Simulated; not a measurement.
Input (PBE0/def2-TZVPD):

Input:
```yaml
crystal:
  periodic: [false, false, false]
  atoms:
    - {symbol: C, position_ang: [-0.00010414, 0.00182433, 0.37345697]}
    - {symbol: H, position_ang: [-0.00040982, 0.00717911, 1.46962680]}
    - {symbol: C, position_ang: [0.00527279, 1.45451781, -0.10275072]}
    - {symbol: H, position_ang: [0.00576684, 1.50170122, -1.19558193]}
    - {symbol: H, position_ang: [-0.87616957, 1.99250991, 0.25267727]}
    - {symbol: H, position_ang: [0.89035934, 1.98614304, 0.25320099]}
    - {symbol: C, position_ang: [1.25747259, -0.73250124, -0.09171798]}
    - {symbol: H, position_ang: [1.30316732, -0.76426270, -1.18415093]}
    - {symbol: H, position_ang: [2.16244952, -0.23561540, 0.26440899]}
    - {symbol: H, position_ang: [1.27366904, -1.76227269, 0.27161884]}
    - {symbol: C, position_ang: [-1.26266536, -0.72341823, -0.09246512]}
    - {symbol: H, position_ang: [-1.30794011, -0.75485182, -1.18492504]}
    - {symbol: H, position_ang: [-1.28649968, -1.75304541, 0.27085983]}
    - {symbol: H, position_ang: [-2.16424811, -0.22002124, 0.26312626]}
basis:
  gaussian:
    orbitals: def2-TZVPD
hamiltonian:
  xc: {name: PBE0}
total_charge: 1
magnetization: {spin_polarized: true, initial_magnetization: 1}
```

Output:

```
Functional definition: PBE0
integrals: 0.13 GiB planned
1206 factors; their error is unknown
mean field: 1.73 GiB planned
mean field evaluation 1: about -4281.4542 eV, gradient 5.7e1 eV
mean field evaluation 2: about -4273.5776 eV, gradient 6.7e1 eV
mean field evaluation 4: about -4296.4869 eV, gradient 5.9e0 eV
mean field evaluation 8: about -4296.6526 eV, gradient 2.7e-1 eV
mean field evaluation 16: about -4296.6178 eV, gradient 1.1e-3 eV
mean field evaluation 32: about -4296.6242 eV, gradient 1.8e-5 eV
mean field evaluation 64: about -4296.4747 eV, gradient 4.0e0 eV
mean field -4296.62418603 eV, -157.8980264803 hartree, gradient 2.4e-6 eV, S^2 0.753338; 10 other end points of the search recorded, 0 dependent functions left out
reference -4296.62421653 eV, -157.8980276009 hartree; 17, 16 occupied and 221, 222 virtual orbitals, 1206 factors
Total energy: -4296.62421653 eV, -157.8980276009 hartree
```
